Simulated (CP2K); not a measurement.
# PM3 run of C2H7S+ (SMILES C[SH+]C)

What is the vertical ionisation energy of C2H7S+ at PM3? 

Program for the calculation: CP2K 2026.2.

6 further runs of the same task are left out: 4 that didn't finish, 2 set aside as unsound or not needed.

### 1 The system as given

The species is C2H7S+ (10 atoms), meant as a singlet with charge +1. SMILES: `C[SH+]C`. The shape is that of a GFN2-xTB optimisation.

Bond lengths: C1–S2 1.815 Å, S2–C3 1.815 Å, C1–H4 1.087 Å, C1–H5 1.085 Å, C1–H6 1.087 Å, S2–H7 1.356 Å, C3–H8 1.087 Å, C3–H9 1.087 Å, C3–H10 1.085 Å. Some angles: C1–S2–C3 101.1°, C1–S2–H7 97.0°, C3–S2–H7 97.0°, S2–C1–H4 108.2°, S2–C1–H5 111.2°, S2–C1–H6 107.9°, S2–C3–H8 107.9°, S2–C3–H9 108.2°, S2–C3–H10 111.2°, H4–C1–H5 110.3°.

### 2 A single-point energy at PM3

Input file calc.inp:

```
&GLOBAL
    PROJECT_NAME calc
    RUN_TYPE ENERGY
    PRINT_LEVEL MEDIUM
&END GLOBAL

&FORCE_EVAL
    METHOD QUICKSTEP
    &DFT
        CHARGE 1
        ! Quickstep
        &QS
            METHOD PM3
            EPS_DEFAULT 1.0E-10
            &SE
                &COULOMB
                    CUTOFF [angstrom] 50
                    RC_RANGE [angstrom] 0
                &END COULOMB
                &EXCHANGE
                    CUTOFF [angstrom] 50
                    RC_RANGE [angstrom] 0
                &END EXCHANGE
            &END SE
        &END QS
        ! cluster boundary conditions
        &POISSON
            PERIODIC NONE
            POISSON_SOLVER ANALYTIC
        &END POISSON
        ! self-consistent field
        &SCF
            SCF_GUESS ATOMIC
            EPS_SCF 1.0E-06
            MAX_SCF 150
            ADDED_MOS 4
            &DIAGONALIZATION
                ALGORITHM STANDARD
            &END DIAGONALIZATION
            &MIXING
                METHOD DIRECT_P_MIXING
                ALPHA 0.4
            &END MIXING
        &END SCF
        ! extra output
        &PRINT
            &MOMENTS
                PERIODIC F
                REFERENCE COM
                MAX_MOMENT 1
            &END MOMENTS
            &MO ON
                ENERGIES T
                OCCUPATION_NUMBERS T
                NDIGITS 6
                &EACH
                    QS_SCF 0
                &END EACH
                ADD_LAST NUMERIC
            &END MO
            &HIRSHFELD OFF
            &END HIRSHFELD
        &END PRINT
    &END DFT
    ! atoms, cell and kinds
    &SUBSYS
        ! vacuum box
        &CELL
            ABC 15.7 14.8 15.3
            PERIODIC NONE
        &END CELL
        &COORD
            C      6.729475     7.972075     7.069615
            S      7.640545     6.403115     7.112275
            C      8.942345     6.787005     8.316625
            H      6.022585     7.932855     6.244775
            H      7.403765     8.813505     6.947945
            H      6.176985     8.063195     8.001635
            H      8.381485     6.612305     5.996195
            H      8.486845     6.812115     9.303805
            H      9.677415     5.986495     8.289685
            H      9.413615     7.738995     8.095395
        &END COORD
    &END SUBSYS
&END FORCE_EVAL
```

Started as:

```console
OMP_NUM_THREADS=1 cp2k.psmp -i calc.inp -o calc.out
```

Log, shortened:

```text
CP2K| version string:                                       CP2K version 2026.2
[...]
 GLOBAL| Method name                                                        CP2K
[...]
 GLOBAL| Run type                                                         ENERGY
[...]
                             - Atoms:                                         10
[...]
                             - Spherical basis functions:                     19
[...]
 Number of electrons:                                                         20
[...]
     1 P_Mix/Diag. 0.40E+00    0.0     0.78107262       -13.8833234077 -1.39E+01
[...]
    17 DIIS/Diag.  0.75E-07    0.0     0.00000014       -19.2553511438 -1.13E-12
  *** SCF run converged in    17 steps ***
  Core-core repulsion energy [eV]:                           1114.19755795739593
  Core Hamiltonian energy [eV]:                              -750.19669010723226
  Two-electron integral energy [eV]:                        -1775.93123823415658
  Electronic energy [eV]:                                   -1638.16230922431077
  Total energy [eV]:                                         -523.96475126691462
  Atomic reference energy [eV]:                               530.94267382654732
  Heat of formation [kcal/mol]:                               160.91472970294114
[...]
 SE_DIPOLE| Moment [Debye]         -0.80035979      -0.69556957       0.75979931
 SE_DIPOLE| Derivative [a.u.]       0.00000000       0.00000000       0.00000000
 ENERGY| Total FORCE_EVAL ( QS ) energy [hartree]            -19.255351143807072
[...]
```

Wall time 0.28 s (1 thread of Arm Neoverse V1, shared host).

### 3 Doublet [C2H7S]2+

Input file gas.inp:

```
&GLOBAL
   PROJECT_NAME gas
   RUN_TYPE ENERGY
   PRINT_LEVEL MEDIUM
&END

&FORCE_EVAL
   METHOD QS
   &DFT
      CHARGE 2
      MULTIPLICITY 2
      UKS T
      &QS
         METHOD PM3
         EPS_DEFAULT 1.0E-10
         &SE
            &COULOMB
               CUTOFF [angstrom] 50
               RC_RANGE [angstrom] 0
            &END
            &EXCHANGE
               CUTOFF [angstrom] 50
               RC_RANGE [angstrom] 0
            &END
         &END
      &END
      &POISSON
         PERIODIC NONE
         POISSON_SOLVER ANALYTIC
      &END
      &SCF
         SCF_GUESS ATOMIC
         EPS_SCF 1.0E-06
         MAX_SCF 80
         &DIAGONALIZATION
            ALGORITHM STANDARD
         &END
         &MIXING
            METHOD DIRECT_P_MIXING
            ALPHA 0.4
         &END
      &END
      &PRINT
         &MOMENTS
            PERIODIC F
            REFERENCE COM
            MAX_MOMENT 1
         &END
         &MO ON
            ENERGIES T
            OCCUPATION_NUMBERS T
            NDIGITS 6
            &EACH
               QS_SCF 0
            &END
            ADD_LAST NUMERIC
         &END
         &HIRSHFELD OFF
         &END
      &END
   &END
   &SUBSYS
      &CELL
         ABC 15.7 14.8 15.3
         PERIODIC NONE
      &END
      &COORD
         C      6.729475     7.972075     7.069615
         S      7.640545     6.403115     7.112275
         C      8.942345     6.787005     8.316625
         H      6.022585     7.932855     6.244775
         H      7.403765     8.813505     6.947945
         H      6.176985     8.063195     8.001635
         H      8.381485     6.612305     5.996195
         H      8.486845     6.812115     9.303805
         H      9.677415     5.986495     8.289685
         H      9.413615     7.738995     8.095395
      &END
   &END
&END
```

Started as:

```console
OMP_NUM_THREADS=1 cp2k.psmp -i gas.inp -o gas.out
```

Log, shortened:

```text
CP2K| version string:                                       CP2K version 2026.2
[...]
 GLOBAL| Method name                                                        CP2K
[...]
 GLOBAL| Run type                                                         ENERGY
[...]
                             - Atoms:                                         10
[...]
                             - Spherical basis functions:                     19
[...]
 Number of electrons:                                                         10
[...]
     1 P_Mix/Diag. 0.40E+00    0.0     0.39446680       -13.2568848941 -1.33E+01
[...]
    23 DIIS/Diag.  0.15E-06    0.0     0.00000043       -18.6541046298 -6.37E-12
  *** SCF run converged in    23 steps ***
  Core-core repulsion energy [eV]:                           1114.19755795739593
  Core Hamiltonian energy [eV]:                              -716.82972396265632
  Two-electron integral energy [eV]:                        -1809.94367115251566
  Electronic energy [eV]:                                   -1621.80155953891403
  Total energy [eV]:                                         -507.60400158151811
  Atomic reference energy [eV]:                               530.94267382654732
  Heat of formation [kcal/mol]:                               538.20261028120069
[...]
 SE_DIPOLE| Moment [Debye]         -0.15321733       1.15634024       1.37333064
 SE_DIPOLE| Derivative [a.u.]       0.00000000       0.00000000       0.00000000
 ENERGY| Total FORCE_EVAL ( QS ) energy [hartree]            -18.654104629787739
[...]
```

Wall time 0.3 s (1 thread of Arm Neoverse V1, shared host).

### 4 Results

At PM3:

| quantity | value |
| --- | --- |
| singlet C2H7S+: total energy | -19.25535 Eh |
| singlet C2H7S+: HOMO energy | -16.62 eV |
| singlet C2H7S+: LUMO energy | -6.22 eV |
| singlet C2H7S+: HOMO–LUMO gap | 10.40 eV |
| singlet C2H7S+: heat of formation | 160.9 kcal/mol |
| doublet [C2H7S]2+: total energy | -18.65410 Eh |
| doublet [C2H7S]2+: HOMO energy (highest over α and β) | -24.33 eV |
| doublet [C2H7S]2+: heat of formation | 538.2 kcal/mol |
| vertical ionisation energy (to the doublet dication) | 16.361 eV |

What this shows: Removing an electron at fixed nuclei costs 16.36 eV (377 kcal/mol).
